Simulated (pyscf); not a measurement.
[O–Sc(OH)–OH]• (SMILES [O][Sc]([OH])[OH]) + H₂ (SMILES [H][H]) → HO–Sc(OH)–OH (SMILES [OH][Sc]([OH])[OH]) + H• (SMILES [H]), a hydrogen abstraction (doublet surface; H–H broken, H–O formed). Optimised with ωB97X-D3(BJ)/def2-SVP in PySCF. Energies in kcal/mol from the separated reactants.

Small-basis levels: PySCF, no dispersion term, spherical d functions. Open shells are spin-unrestricted. 

### Question
Quick HF/STO-3G single points give ΔE‡ = 18.1 kcal/mol and ΔE = +15.9 kcal/mol. What does ωB97M-D3(BJ)/def2-TZVP give, and how far is the quick result from it?

### Answer
ωB97M-D3(BJ)/def2-TZVP gives ΔE‡ = 3.2 kcal/mol and ΔE = -16.8 kcal/mol. HF/STO-3G lies 14.9 kcal/mol over it in the barrier and 32.7 kcal/mol over it in the reaction energy, so on this step it does not hold to within 3.0 kcal/mol. ωB97M-D3(BJ)/def2-TZVP has limits of its own. This is the saddle that the search found; another between the same sides may lie lower. The angle at the transferred H is 155°. Open-shell species with a d-block atom are single-reference here; other states, and whether the spin sits on metal or ligand, were not checked.
